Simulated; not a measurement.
System: cubic perovskite KNbO3 (cubic high-temperature phase). Method: PBE (plane waves, PAW).

Numerical settings: plane-wave cutoff 520 eV, 6×6×6 k mesh, perturbation theory, no spin polarisation, scalar-relativistic PAW data made under PBE.

Computed at the level's own relaxed cell.

```
CELL_PARAMETERS angstrom
      4.02646     0.00000     0.00000
      0.00000     4.02646     0.00000
      0.00000     0.00000     4.02646
ATOMIC_POSITIONS crystal
  K  0.00000 0.00000 0.00000
  Nb 0.50000 0.50000 0.50000
  O  0.50000 0.00000 0.50000
  O  0.00000 0.50000 0.50000
  O  0.50000 0.50000 0.00000
```

Harmonic phonon frequencies (cm⁻¹; i marks an imaginary mode; at Γ without the LO shift):

```
q point                                                    frequencies
-------  -------------------------------------------------------------
Γ             243i 243i 243i 0 0 0 180 180 180 250 250 250 465 465 465
X        193i 193i 139 139 157 157 182 243 273 321 321 425 425 445 766
M         146i 151 151 157 159 258 258 320 320 344 388 388 428 432 814
R          152 152 152 172 172 172 338 338 338 374 374 412 412 412 847
```

Imaginary modes appear, so the structure is dynamically unstable at this level.

Note: the relaxation could not lower the start's symmetry, so the cell can be a saddle point above a distorted one; the run finds an imaginary mode (243i cm⁻¹), so the cell is a saddle point at this level.

The program is a quantum-chemistry and plane-wave code.
